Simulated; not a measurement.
The same path of CH3 + ClH3Si (9 atoms, charge 0, multiplicity 2) was run twice with different band settings. Lost on the way: Si1–Cl2. Made: Cl2–C6.

Method: UKS CAM-B3LYP-D4/def2-SVP.

Relaxed end points:

```xyz
9
Properties=species:S:1:pos:R:3
Si 0.001 0.000 -0.284
Cl 0.001 0.002 1.783
H 1.403 0.001 -0.767
H -0.702 1.214 -0.767
H -0.700 -1.216 -0.765
C 0.000 0.000 5.180
H -0.590 -0.917 5.164
H 1.088 -0.053 5.163
H -0.499 0.969 5.166
```

```xyz
9
Properties=species:S:1:pos:R:3
Si 0.001 0.000 -0.581
Cl -0.001 0.000 3.075
H 1.417 0.000 -1.042
H -0.708 1.227 -1.042
H -0.708 -1.227 -1.042
C 0.000 0.000 4.858
H -0.560 -0.872 5.216
H 1.035 -0.049 5.215
H -0.475 0.921 5.216
```

Common settings: movable images 9; climbing image yes; optimiser quadratic models (default); start path through a guess of the saddle point; force threshold 0.05 eV/Å; iteration limit 60; end points relaxed.

| run | spring |
| --- | --- |
| 1 | 5.0 eV/Å² |
| 2 | 0.5 eV/Å² |

(1) What does each run give, and how far can it be trusted?

## Answers

(1) Run 1: converged after 9 iterations, highest image 1.298 eV above the first end. A vibrational analysis at the climbing image gives one clearly imaginary mode, 473i cm⁻¹: a first-order saddle point.
Run 2: converged after 7 iterations, highest image 1.298 eV above the first end. Another band between the same ends (9 images) ends at a top of the same energy, where a vibrational analysis finds 1 clearly imaginary mode.

Wall-clock times: CAM-B3LYP-D4/def2-SVP relaxation (9 atoms), 20 s; CAM-B3LYP-D4/def2-SVP vibrational analysis, 80 s; CAM-B3LYP-D4/def2-SVP path search (2 runs, 9 atoms), 3.2 to 3.4 min each. They ran on 4 threads of Intel Xeon Platinum 8259CL (Skylake/Cascade Lake). Each time covers all that its run computed. The hosts were shared, and the program was a development build.
